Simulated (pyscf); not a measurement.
Structures and frequencies: ωB97X-D3(BJ)/def2-SVP in PySCF.

Problem. `[CH3][CH]([Cl])[Cl]` + `[F][C][F]` [singlet] → `[F][CH]([F])[CH2][CH]([Cl])[Cl]`
Surface: singlet. Broken: C–H. Formed: C–C, C–H. Give ΔE‡ and ΔE from ωB97M-D3(BJ)/def2-TZVP, relative to the separated reactants.

Solution. ΔE‡ = 69.8 kcal/mol, ΔE = -57.0 kcal/mol. Zero-point energy shifts the barrier by 0.0 kcal/mol. It is an insertion, with an imaginary mode of 1153i cm⁻¹. From the product side, F–C•(F)–CH₂–CH(Cl)–Cl + H• lies, by one bond made or cut, 18.2 kcal/mol under this saddle at ωB97M-D3(BJ). This is the saddle that the search found; another between the same sides may lie lower.
